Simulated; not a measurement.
Rock-salt SrSe, treated with PBEsol (PAW).

A relaxed, unreconstructed slab of the (100) face has 8 atoms, two equal faces of 19.198 Å² each and an energy of -35681.3632 eV. A bulk cell of 4 atoms with the same orientation and in-plane k mesh has -17841.1566 eV. Energies are extrapolated to zero smearing.

Numerical settings: plane-wave cutoff 500 eV, 6×6×1 k mesh (along the axes of the cell as run), gaussian smearing 0.02 eV, scalar-relativistic PAW data made under PBE.

Worked out: γ = (E_slab − N E_bulk per atom)/2A = [-35681.3632 − 8 × (-17841.1566/4)]/(2 × 19.198) = 0.0247 eV/Å². With 16.022 J/m² per eV/Å² this is 0.40 J/m², or 0.47 eV per surface cell and face.

The program is a first-principles code.
